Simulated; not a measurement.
**CCSD(T)/def2-SVP run of CH8Si2 (SMILES [SiH3]C[SiH3])**

What is the vertical singlet–triplet gap of CH8Si2 at CCSD(T)/def2-SVP? 

The calculation is run with an electronic-structure code.

56 further runs of the same task are left out: 56 set aside as unsound or not needed.

## (1) The structure to begin with

CH8Si2 has 11 atoms, charge 0, and is taken as a singlet. As SMILES, `[SiH3]C[SiH3]`. The shape is that of a PBE0-D4/def2-TZVP optimisation.

Bond lengths: Si1–C2 1.872 Å, C2–Si3 1.872 Å, Si1–H4 1.488 Å, Si1–H5 1.487 Å, Si1–H6 1.487 Å, C2–H7 1.095 Å, C2–H8 1.095 Å, Si3–H9 1.487 Å, Si3–H10 1.487 Å, Si3–H11 1.488 Å. Some angles: Si1–C2–Si3 114.4°, Si1–C2–H7 108.8°, Si1–C2–H8 108.8°, Si3–C2–H7 108.8°, Si3–C2–H8 108.8°, C2–Si1–H4 111.1°, C2–Si1–H5 110.2°, C2–Si1–H6 110.2°, C2–Si3–H9 110.2°, C2–Si3–H10 110.2°.

## (2) The energy at CCSD(T)/def2-SVP

run.yaml

```yaml
crystal:
  periodic: [false, false, false]
  atoms:
    - {symbol: Si, position_ang: [-1.158980, 1.034720, -0.344660]}
    - {symbol: C, position_ang: [-0.286340, -0.621440, -0.365590]}
    - {symbol: Si, position_ang: [1.335180, -0.652340, 0.569590]}
    - {symbol: H, position_ang: [-2.435800, 0.976800, -1.106490]}
    - {symbol: H, position_ang: [-0.293510, 2.078920, -0.955560]}
    - {symbol: H, position_ang: [-1.463790, 1.436810, 1.054620]}
    - {symbol: H, position_ang: [-0.954100, -1.377620, 0.060730]}
    - {symbol: H, position_ang: [-0.099440, -0.908830, -1.405770]}
    - {symbol: H, position_ang: [1.110650, -0.304370, 1.998260]}
    - {symbol: H, position_ang: [2.282060, 0.336720, -0.011600]}
    - {symbol: H, position_ang: [1.964060, -1.999380, 0.506460]}
basis:
  gaussian:
    orbitals: def2-SVP
correlation:
  method: ccsd_t
  frozen_orbitals: {C: 1, H: 0, Si: 5}
accuracy: high
scf:
  omitted_lower_state_checks: [cluster_reference, increment]
```

Command:

```
$ dft run run.yaml --threads 1 --pin off --max-ram 3480MiB --events-out events.jsonl --progress --plain --runs-dir runs
```

The log of the run:

```text
Warning: RAYON_NUM_THREADS=1 ignored (pool sized by the plan → 1); use --threads N
Functional definition: HF
  name "HF"
  exchange = exact_x
  correlation = 0
these checks for a lower state are left out or cut short: cluster_reference, increment
2074 factors; integrals over basis functions are off by at most 3.9e-9 eV
mean field evaluation 1: about -16874.1410 eV, gradient 2.2e1 eV
mean field evaluation 2: about -16874.1478 eV, gradient 2.2e1 eV
mean field evaluation 4: about -16875.9058 eV, gradient 2.8e0 eV
mean field evaluation 8: about -16875.9345 eV, gradient 3.1e-4 eV
mean field -16875.93451648 eV, -620.1791545614 hartree, gradient 1.9e-8 eV, S^2 0.000000; 0 other end points of the search recorded, 0 dependent functions left out
11 core orbitals not correlated: weight in the atoms' cores, before any rotation towards them, 1.000 or more for the frozen orbitals, at most 0.000 for the correlated occupied ones
reference -16875.93451648 eV, -620.1791545614 hartree; 10, 10 occupied and 69, 69 virtual orbitals, 2074 factors
second order -9.67997817 eV of doubles, -0.00000000 eV of singles
cycle   1  -10.85357970 eV  change    -1.2e0 eV  update   7.8e-2
cycle   2  -11.28195956 eV  change   -4.3e-1 eV  update   2.5e-2
cycle   3  -11.30829236 eV  change   -2.6e-2 eV  update   6.3e-3
cycle   4  -11.30638723 eV  change    1.9e-3 eV  update   2.1e-3
cycle   5  -11.30590532 eV  change    4.8e-4 eV  update   5.0e-4
cycle   6  -11.30580843 eV  change    9.7e-5 eV  update   1.5e-4
cycle   7  -11.30581216 eV  change   -3.7e-6 eV  update   3.9e-5
cycle   8  -11.30581684 eV  change   -4.7e-6 eV  update   1.1e-5
cycle   9  -11.30581534 eV  change    1.5e-6 eV  update   3.5e-6
cycle  10  -11.30581479 eV  change    5.5e-7 eV  update   1.1e-6
cycle  11  -11.30581507 eV  change   -2.8e-7 eV  update   3.1e-7
cycle  12  -11.30581523 eV  change   -1.6e-7 eV  update   1.0e-7
cycle  13  -11.30581530 eV  change   -7.4e-8 eV  update   4.0e-8
cycle  14  -11.30581531 eV  change   -5.2e-9 eV  update   2.3e-8
cycle  15  -11.30581575 eV  change   -4.4e-7 eV  update   9.9e-8
cycle  16  -11.30581583 eV  change   -7.7e-8 eV  update   2.5e-8
cycle  17  -11.30581584 eV  change   -1.7e-8 eV  update   6.0e-9
cycle  18  -11.30581585 eV  change   -1.6e-9 eV  update   1.8e-9
perturbative correction -0.28920831 eV, -0.0106282095 hartree
Total energy: -16887.52954064 eV, -620.6052638400 hartree
Checks for a lower state left out: cluster_reference, increment
```

Wall time 5.4 s (1 thread of AMD EPYC 9R45 (Zen 5), shared host); peak memory 0.52 GiB.

## (3) The triplet, same level

molecule.yaml

```yaml
crystal:
  periodic: [false, false, false]
  atoms:
    - {symbol: Si, position_ang: [-1.158980, 1.034720, -0.344660]}
    - {symbol: C, position_ang: [-0.286340, -0.621440, -0.365590]}
    - {symbol: Si, position_ang: [1.335180, -0.652340, 0.569590]}
    - {symbol: H, position_ang: [-2.435800, 0.976800, -1.106490]}
    - {symbol: H, position_ang: [-0.293510, 2.078920, -0.955560]}
    - {symbol: H, position_ang: [-1.463790, 1.436810, 1.054620]}
    - {symbol: H, position_ang: [-0.954100, -1.377620, 0.060730]}
    - {symbol: H, position_ang: [-0.099440, -0.908830, -1.405770]}
    - {symbol: H, position_ang: [1.110650, -0.304370, 1.998260]}
    - {symbol: H, position_ang: [2.282060, 0.336720, -0.011600]}
    - {symbol: H, position_ang: [1.964060, -1.999380, 0.506460]}
basis:
  gaussian:
    orbitals: def2-SVP
magnetization:
  spin_polarized: true
  initial_magnetization: 2
correlation:
  method: ccsd_t
  frozen_orbitals: {C: 1, H: 0, Si: 5}
accuracy: high
scf:
  omitted_lower_state_checks: [cluster_reference, increment]
```

Command:

```
$ dft run molecule.yaml --threads 1 --pin off --max-ram 3480MiB --events-out events.jsonl --progress --plain --runs-dir runs
```

The log of the run:

```text
Warning: RAYON_NUM_THREADS=1 ignored (pool sized by the plan → 1); use --threads N
Functional definition: HF
  name "HF"
  exchange = exact_x
  correlation = 0
these checks for a lower state are left out or cut short: cluster_reference, increment
2074 factors; integrals over basis functions are off by at most 3.9e-9 eV
mean field evaluation 1: about -16864.4405 eV, gradient 1.5e1 eV
mean field evaluation 2: about -16864.4497 eV, gradient 1.6e1 eV
mean field evaluation 4: about -16866.9371 eV, gradient 2.9e0 eV
mean field evaluation 8: about -16867.3641 eV, gradient 2.5e-1 eV
mean field evaluation 16: about -16867.3679 eV, gradient 2.2e-2 eV
mean field evaluation 32: about -16867.3583 eV, gradient 2.3e-1 eV
mean field evaluation 64: about -16867.3700 eV, gradient 5.1e-2 eV
mean field evaluation 96: about -16867.2136 eV, gradient 1.1e0 eV
mean field evaluation 128: about -16866.9486 eV, gradient 5.7e-2 eV
mean field evaluation 160: about -16867.3694 eV, gradient 2.0e-1 eV
mean field evaluation 192: about -16865.9770 eV, gradient 4.3e0 eV
mean field evaluation 224: about -16867.0457 eV, gradient 1.0e-5 eV
mean field evaluation 256: about -16867.3683 eV, gradient 7.2e-4 eV
mean field -16867.37053762 eV, -619.8644341430 hartree, gradient 2.6e-8 eV, S^2 2.017522; 24 other end points of the search recorded, 0 dependent functions left out
11 core orbitals not correlated: weight in the atoms' cores, before any rotation towards them, 1.000 or more for the frozen orbitals, at most 0.000 for the correlated occupied ones
reference -16867.37053762 eV, -619.8644341430 hartree; 11, 9 occupied and 68, 70 virtual orbitals, 2074 factors
second order -9.63301568 eV of doubles, -0.00000000 eV of singles
cycle   1  -10.85597689 eV  change    -1.2e0 eV  update   1.0e-1
cycle   2  -11.34422631 eV  change   -4.9e-1 eV  update   3.8e-2
cycle   3  -11.41426369 eV  change   -7.0e-2 eV  update   2.5e-2
cycle   4  -11.41993740 eV  change   -5.7e-3 eV  update   1.7e-2
cycle   5  -11.42325186 eV  change   -3.3e-3 eV  update   1.2e-2
cycle   6  -11.43363013 eV  change   -1.0e-2 eV  update   7.8e-3
cycle   7  -11.43900674 eV  change   -5.4e-3 eV  update   5.4e-3
cycle   8  -11.44188995 eV  change   -2.9e-3 eV  update   3.6e-3
cycle   9  -11.44279891 eV  change   -9.1e-4 eV  update   2.8e-3
cycle  10  -11.44398728 eV  change   -1.2e-3 eV  update   2.2e-3
cycle  11  -11.44596918 eV  change   -2.0e-3 eV  update   1.7e-3
cycle  12  -11.44668348 eV  change   -7.1e-4 eV  update   1.2e-3
cycle  13  -11.44643432 eV  change    2.5e-4 eV  update   8.1e-4
cycle  14  -11.44592539 eV  change    5.1e-4 eV  update   4.5e-4
cycle  15  -11.44612894 eV  change   -2.0e-4 eV  update   2.4e-4
cycle  16  -11.44622396 eV  change   -9.5e-5 eV  update   1.7e-4
cycle  17  -11.44630895 eV  change   -8.5e-5 eV  update   1.2e-4
cycle  18  -11.44623564 eV  change    7.3e-5 eV  update   7.7e-5
cycle  19  -11.44619386 eV  change    4.2e-5 eV  update   4.6e-5
cycle  20  -11.44619682 eV  change   -3.0e-6 eV  update   3.2e-5
cycle  21  -11.44620897 eV  change   -1.2e-5 eV  update   2.3e-5
cycle  22  -11.44621120 eV  change   -2.2e-6 eV  update   1.8e-5
cycle  23  -11.44620131 eV  change    9.9e-6 eV  update   1.4e-5
cycle  24  -11.44620495 eV  change   -3.6e-6 eV  update   1.0e-5
cycle  25  -11.44620947 eV  change   -4.5e-6 eV  update   7.0e-6
cycle  26  -11.44621015 eV  change   -6.8e-7 eV  update   4.0e-6
cycle  27  -11.44620799 eV  change    2.2e-6 eV  update   2.2e-6
cycle  28  -11.44620564 eV  change    2.3e-6 eV  update   1.4e-6
cycle  29  -11.44620473 eV  change    9.1e-7 eV  update   8.6e-7
cycle  30  -11.44620421 eV  change    5.2e-7 eV  update   5.7e-7
cycle  31  -11.44620384 eV  change    3.7e-7 eV  update   3.8e-7
cycle  32  -11.44620348 eV  change    3.6e-7 eV  update   2.1e-7
cycle  33  -11.44620342 eV  change    6.0e-8 eV  update   1.1e-7
cycle  34  -11.44620340 eV  change    2.5e-8 eV  update   6.5e-8
cycle  35  -11.44620339 eV  change    3.8e-9 eV  update   4.3e-8
cycle  36  -11.44620352 eV  change   -1.2e-7 eV  update   1.2e-7
cycle  37  -11.44620356 eV  change   -4.8e-8 eV  update   4.1e-8
cycle  38  -11.44620358 eV  change   -1.6e-8 eV  update   2.0e-8
cycle  39  -11.44620359 eV  change   -1.1e-8 eV  update   1.2e-8
cycle  40  -11.44620359 eV  change   -4.5e-9 eV  update   7.4e-9
cycle  41  -11.44620359 eV  change   7.2e-10 eV  update   4.7e-9
cycle  42  -11.44620359 eV  change    1.1e-9 eV  update   3.3e-9
cycle  43  -11.44620359 eV  change    2.8e-9 eV  update   2.3e-9
cycle  44  -11.44620359 eV  change   9.2e-10 eV  update   1.4e-9
cycle  45  -11.44620359 eV  change    1.3e-9 eV  update  8.4e-10
perturbative correction -0.39462691 eV, -0.0145022714 hartree
Total energy: -16879.21136811 eV, -620.2995766377 hartree
Checks for a lower state left out: cluster_reference, increment
```

It took 39 s on 1 thread of AMD EPYC 9R45 (Zen 5), shared host; peak memory 0.98 GiB.

## (4) What came out

At CCSD(T)/def2-SVP, 11 core orbitals frozen:

| quantity | value |
| --- | --- |
| singlet: total energy | -620.60526 Eh |
| singlet: correlation energy (11 core orbitals frozen) | -426.1 mEh |
| singlet: (T) correction | -10.63 mEh |
| singlet: T1 diagnostic | 0.010 |
| triplet: total energy | -620.29958 Eh |
| triplet: correlation energy (11 core orbitals frozen) | -435.1 mEh |
| triplet: (T) correction | -14.50 mEh |
| triplet: ⟨S²⟩ of the reference determinant | 2.018 |
| triplet: T1 diagnostic | 0.040 |
| vertical energy of the triplet above the singlet | 8.318 eV |

What this shows: At this shape the triplet lies 8.32 eV (803 kJ/mol) above the singlet. The triples (singlet) make up 2.5 % of the correlation energy. The triples (triplet) make up 3.3 % of the correlation energy.
